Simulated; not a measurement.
Gas-phase enthalpy of formation at 298 K, by the atomisation route, of C/C=C\C(C)C (SMILES; C6H12). Each molecule is optimised on its own at B3LYP-D3(BJ)/def2-TZVP, one conformer each, not searched for the lowest. Valence correlation only, unless marked. UHF or UKS for open shells. Spin-orbit coupling is left out. Non-relativistic. Basis-set limits of correlation are two-point, X^-3; Hartree-Fock from the larger set. Thermal terms are rigid-rotor harmonic-oscillator values from B3LYP-D3(BJ) frequencies at 298.15 K and 1 atm. 1 Eh = 627.5095 kcal/mol.

```json
[
 {"species": "C/C=C\\C(C)C", "count": "1", "E, CCSD(T)/CBS(cc-pVTZ,cc-pVQZ) (Eh)": "-235.51408", "E, PBE/def2-TZVPD (Eh)": "-235.59080", "measured ΔHf at 0 K (kcal/mol)": "-", "H(298) - H(0) of the element (kcal/mol)": "-"},
 {"species": "C atom", "count": "6", "E, CCSD(T)/CBS(cc-pVTZ,cc-pVQZ) (Eh)": "-37.78949", "E, PBE/def2-TZVPD (Eh)": "-37.79605", "measured ΔHf at 0 K (kcal/mol)": "169.98", "H(298) - H(0) of the element (kcal/mol)": "0.25"},
 {"species": "H atom", "count": "12", "E, CCSD(T)/CBS(cc-pVTZ,cc-pVQZ) (Eh)": "-0.49995", "E, PBE/def2-TZVPD (Eh)": "-0.49962", "measured ΔHf at 0 K (kcal/mol)": "51.63", "H(298) - H(0) of the element (kcal/mol)": "1.01"}
]
```

Molecule: zero-point energy 103.20, H(298) - H(0) 5.64 kcal/mol. The route leaves out scalar relativity and anharmonic zero-point terms, the atoms' spin-orbit terms, and in the frozen-core level the core correlation. Atomic data: G2/97 table in ASE.

Measured: -13.7 kcal/mol (CRC Handbook, as tabulated in the package chemicals). This is an older compilation, not checked against later work.

Q: Work out De, D0 and ΔHf at 0 and 298 K at both levels, and their errors against the measured value.

A: 
The atoms' values sum to 1639.44 (0 K) and 13.62 (thermal), in kcal/mol.
- CCSD(T)/CBS(cc-pVTZ,cc-pVQZ): De = 1743.06; D0 = 1743.06 - 103.20 = 1639.86; ΔHf(0 K) = 1639.44 - 1639.86 = -0.42; ΔHf(298 K) = -0.42 + 5.64 - 13.62 = -8.40; error +5.3.
- PBE/def2-TZVPD: De = 1768.99; D0 = 1768.99 - 103.20 = 1665.79; ΔHf(0 K) = 1639.44 - 1665.79 = -26.35; ΔHf(298 K) = -26.35 + 5.64 - 13.62 = -34.33; error -20.6.
